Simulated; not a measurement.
C3H7NS can be A, `N/C=C/CS`, or B, `C/C(S)=C/N`.

Isolated molecules relaxed with PBE0-D4/def2-TZVP; ΔE leaves out vibrations. CCSD(T)/CBS adds triple-zeta CCSD(T) − MP2 to the extrapolated MP2 energy (def2 sets, frozen cores). Double bonds are as drawn, so ΔE can hold a change between cis and trans. Functionals use def2-TZVPP. B3LYP here is the variant with VWN-RPA as its local correlation; programs differ in this. One conformer a species, not always the lowest.

Which isomer does CCSD(T)/CBS put lower? Give the gap. (Best estimate.)

The calculation gave: B, by 5.1 kcal/mol.

Give E(B) − E(A) in kcal/mol with PBE-D4, B3LYP-D4, CCSD/def2-TZVPP, PBE0-D4, MP2/def2-TZVPP, B2PLYP, ωB97M-V. (Estimate.)

The program gave: PBE-D4 -6.1, B3LYP-D4 -5.3, CCSD/def2-TZVPP -4.5, PBE0-D4 -5.9, MP2/def2-TZVPP -6.0, B2PLYP -4.9, ωB97M-V -5.3. None reverses the order clearly.

Largest T1 diagnostic: 0.012.

The D4 term adds −1.0 kcal/mol with B3LYP and −0.5 kcal/mol with PBE0; it sums over pairs of atoms, weighted by their polarisabilities, and B3LYP, whose exchange is more repulsive, gets the larger term. In def2-TZVPP, CCSD(T) changes the Hartree–Fock value by −2.3 kcal/mol (the triples alone add −0.5 kcal/mol) and MP2 changes it by −3.3 kcal/mol.

Wall-clock times of runs on species here (12 atoms): PBE-D4/def2-TZVPP single point (2 runs), 2.4 to 2.7 s each; B3LYP-D4/def2-TZVPP single point (2 runs), 4.3 to 4.7 s each; wB97M-V/def2-TZVPP single point (2 runs), 11 s each; CCSD(T)/def2-TZVPP single point (2 runs), 2.8 to 2.9 min each. They ran on 4 threads of Arm Neoverse V1 or Arm Neoverse V2. The hosts were shared, and the program was a development build.
